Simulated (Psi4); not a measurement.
# MgF2 (SMILES [F][Mg][F]) at M06-2X/def2-TZVP (sweep point 3)

What is the vertical ionisation energy of MgF2 at M06-2X/def2-TZVP (sweep point 3)? 

The results are computed with Psi4 1.11.

### 1 The structure to begin with

The species is MgF2 (3 atoms), meant as a singlet with charge 0. SMILES: `[F][Mg][F]`. The shape is that of a PBE0-D4/def2-TZVP optimisation.

Bond lengths: F1–Mg2 1.746 Å, Mg2–F3 1.746 Å. Angles: F1–Mg2–F3 180.0°.

### 2 A single-point energy at M06-2X/def2-TZVP (sweep point 3)

The input, calc.py:

```python
import psi4

psi4.set_memory('1600 MB')
psi4.set_num_threads(1)
psi4.set_output_file('run.log', False)

molecule = psi4.geometry("""
F     -1.414800     0.734800    -0.700800
Mg    -0.003600    -0.021600    -0.004400
F      1.407500    -0.778000     0.691900
symmetry c1
""")

psi4.set_options(dict(basis='def2-TZVP', reference='rks', puream=True, scf_type='pk', dft_radial_points=99, dft_spherical_points=590))

energy_value, wavefunction = psi4.energy("m06-2x", molecule=molecule, return_wfn=True)
print('E =', round(energy_value, 9))
```

On the command line:

```
python calc.py
```

run.log:

```text
[...]
  Running in c1 symmetry.
[...]
  Nuclear repulsion =   77.741575511207913
[...]
  Multiplicity = 1
[...]
  Nalpha       = 15
  Nbeta        = 15
[...]
    Number of basis functions: 94
[...]
   @RKS iter   1:  -399.70683508426424   -8.42290e-01   7.99546e-03 ADIIS/DIIS
[...]
   @RKS iter   7:  -399.89403962721485   -1.49514e-08   4.62059e-07 DIIS
[...]
    Orbital Energies [Eh]
    ---------------------
    Doubly Occupied:
       1A    -47.608830     2A    -25.164579     3A    -25.164543
       4A     -3.366004     5A     -2.060133     6A     -2.060133
       7A     -2.056304     8A     -1.233089     9A     -1.227211
      10A     -0.491190    11A     -0.471166    12A     -0.457078
      13A     -0.457078    14A     -0.455771    15A     -0.455771
[...]
  @RKS Final Energy:  -399.89403962721485
   => Energetics <=
    Nuclear Repulsion Energy =             77.7415755112079125
    One-Electron Energy =                -715.0769469005449537
    Two-Electron Energy =                 255.3387744194004085
    DFT Exchange-Correlation Energy =     -17.8974426572781695
    Empirical Dispersion Energy =           0.0000000000000000
    VV10 Nonlocal Energy =                  0.0000000000000000
    Total Energy =                       -399.8940396272148519
[...]
 Multipole Moments:
 ------------------------------------------------------------------------------------
     Multipole            Electronic (a.u.)      Nuclear  (a.u.)        Total (a.u.)
 ------------------------------------------------------------------------------------
 L = 1.  Multiply by 2.5417464519 to convert [e a0] to [Debye]
 Dipole X            :          0.0000487            0.0000175            0.0000662
 Dipole Y            :          0.0000583            0.0000209            0.0000792
 Dipole Z            :          0.0001250            0.0000446            0.0001696
 Magnitude           :                                                    0.0001985
[...]
```

Standard output:

```text
E = -399.894039627
```

Run time: 13 s. Hardware: 1 thread of AMD EPYC 7R43 (Zen 3), shared host; peak memory 0.77 GiB.

### 3 The doublet cation

The input, calc.py:

```python
import psi4

psi4.set_memory(1600000000)
psi4.set_num_threads(1)
psi4.set_output_file('output.dat', False)

m = psi4.geometry("""
1 2
F     -1.414800     0.734800    -0.700800
Mg    -0.003600    -0.021600    -0.004400
F      1.407500    -0.778000     0.691900
units angstrom
symmetry c1
""")

psi4.set_options({
    'basis': 'def2-TZVP',
    'reference': 'uks',
    'puream': True,
    'scf_type': 'pk',
    'dft_radial_points': 99,
    'dft_spherical_points': 590,
    'maxiter': 150,
})

e = psi4.energy("m06-2x", molecule=m)
print(f'total energy {e:.8f} hartree = {e * 27.211386:.5f} eV')
```

On the command line:

```
python calc.py
```

output.dat:

```text
[...]
  Running in c1 symmetry.
[...]
  Nuclear repulsion =   77.741575511207913
[...]
  Multiplicity = 2
[...]
  Nalpha       = 15
  Nbeta        = 14
[...]
    Number of basis functions: 94
[...]
   @UKS iter   1:  -399.35115049215977   -4.86605e-01   3.78944e-03 DIIS/ADIIS
[...]
   @UKS iter  11:  -399.39103959694324   -9.41253e-09   4.65160e-07 DIIS
[...]
   @S^2 Observed:                7.618803135E-01
[...]
    Orbital Energies [Eh]
    ---------------------
    Alpha Occupied:
       1A    -47.906209     2A    -25.537864     3A    -25.537735
       4A     -3.661080     5A     -2.354635     6A     -2.354053
       7A     -2.353762     8A     -1.596941     9A     -1.591196
      10A     -0.839786    11A     -0.839455    12A     -0.833126
      13A     -0.817174    14A     -0.800544    15A     -0.800361
    Alpha Virtual:
      16A     -0.281100    17A     -0.199987    18A     -0.191690
      19A     -0.100645    20A     -0.078243    21A     -0.076176
      22A     -0.063962    23A     -0.026277    24A     -0.022023
      25A      0.025584    26A      0.058547    27A      0.061019
[...]
  @UKS Final Energy:  -399.39103959694324
   => Energetics <=
    Nuclear Repulsion Energy =             77.7415755112079125
    One-Electron Energy =                -705.3034577329417516
    Two-Electron Energy =                 245.8710463079838462
    DFT Exchange-Correlation Energy =     -17.7002036831931804
    Empirical Dispersion Energy =           0.0000000000000000
    VV10 Nonlocal Energy =                  0.0000000000000000
    Total Energy =                       -399.3910395969431875
[...]
 Multipole Moments:
 ------------------------------------------------------------------------------------
     Multipole            Electronic (a.u.)      Nuclear  (a.u.)        Total (a.u.)
 ------------------------------------------------------------------------------------
 L = 1.  Multiply by 2.5417464519 to convert [e a0] to [Debye]
 Dipole X            :          0.0000383            0.0000175            0.0000558
 Dipole Y            :          0.0000465            0.0000209            0.0000674
 Dipole Z            :         -0.0008727            0.0000446           -0.0008282
 Magnitude           :                                                    0.0008328
[...]
```

The script printed:

```text
total energy -399.39103960 hartree = -10867.98374 eV
```

Wall time 26 s (1 thread of AMD EPYC 7R43 (Zen 3), shared host); peak memory 0.77 GiB.

### 4 What came out

Level: M06-2X/def2-TZVP (sweep point 3).

| quantity | value |
| --- | --- |
| singlet MgF2: total energy | -399.89404 Eh |
| singlet MgF2: dipole moment | 0.00 D |
| singlet MgF2: HOMO energy | -12.40 eV |
| singlet MgF2: LUMO energy | -1.28 eV |
| singlet MgF2: HOMO–LUMO gap | 11.12 eV |
| doublet cation: total energy | -399.39104 Eh |
| doublet cation: HOMO energy (highest over α and β) | -17.48 eV |
| doublet cation: LUMO energy (lowest over α and β) | -15.19 eV |
| doublet cation: ⟨S²⟩ | 0.762 |
| vertical ionisation energy (to the doublet cation) | 13.687 eV |

Removing an electron at fixed nuclei costs 13.69 eV (1321 kJ/mol). The negative HOMO energy of the first species, 12.40 eV, lies 1.29 eV below that difference.
